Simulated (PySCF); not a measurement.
AlCl3, charge +2, singlet, geometry from GFN2-xTB of the parent state (such geometries of metal compounds can be far from the true shape) (a state made from the parent by changing its charge).

Here is a job for PySCF.
```python
from pyscf import gto, scf, dft

mol = gto.Mole()
mol.atom = '''
    Al    0.006464   -0.007020   -0.018113
    Cl   -1.723626   -1.067062   -0.195647
    Cl    0.099854    1.910353   -0.698832
    Cl    1.618829   -0.837923    0.908330
'''
mol.basis = 'pcseg-1'
mol.charge = 2
mol.spin = 0
mol.verbose = 4
mol.build()

mf = dft.RKS(mol)
mf.xc = 'camb3lyp'
mf.kernel()
```

Problem. What does this run give for the HOMO-LUMO gap, nuclear repulsion energy?

Solution. 
| Item | Value |
|---|---|
| HOMO-LUMO gap | 3.43 eV |
| nuclear repulsion energy | 302.3183 Eh |
